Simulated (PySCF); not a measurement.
Numbering as in the mapped SMILES `[CH3:1][CH:2]([CH3:3])[N+:4](=[O:5])[O-:6]` (H(Xn): hydrogen on atom n).

Geometry: PBE0-D3(BJ)/def2-SVP; GIAO absolute shieldings from PySCF 2.14.0 with density-fitted response routines, gas phase, non-relativistic, averaged over equivalent atoms.

At PBE0/pcSseg-1 (137 basis functions, 24 s wall time on 1 thread of an x86-64 server CPU, shared host):
```json
{"atoms": "C2", "σ (ppm)": "104.2"}
{"atoms": "C1/C3", "σ (ppm)": "161.9"}
{"atoms": "N4", "σ (ppm)": "-163.0"}
{"atoms": "O5/O6", "σ (ppm)": "-325.3"}
{"atoms": "H(C2)", "σ (ppm)": "27.11"}
{"atoms": "H(C1)/H(C3)", "σ (ppm)": "29.82"}
```

**Question.** Predict the values at wB97X-D/pcSseg-2 on the same geometry.

**Answer.** 
```json
{"atoms": "C2", "σ at wB97X-D/pcSseg-2": "99.8", "change": "-4.4"}
{"atoms": "C1/C3", "σ at wB97X-D/pcSseg-2": "161.4", "change": "-0.5"}
{"atoms": "N4", "σ at wB97X-D/pcSseg-2": "-181.5", "change": "-18.5"}
{"atoms": "O5/O6", "σ at wB97X-D/pcSseg-2": "-326.0", "change": "-0.7"}
{"atoms": "H(C2)", "σ at wB97X-D/pcSseg-2": "26.90", "change": "-0.21"}
{"atoms": "H(C1)/H(C3)", "σ at wB97X-D/pcSseg-2": "29.95", "change": "+0.13"}
```

The largest change is at N4 (nitrogen bonded to C, 2 O). Cost: 314 basis functions, 2.2 min wall time on 1 thread of an x86-64 server CPU, shared host.
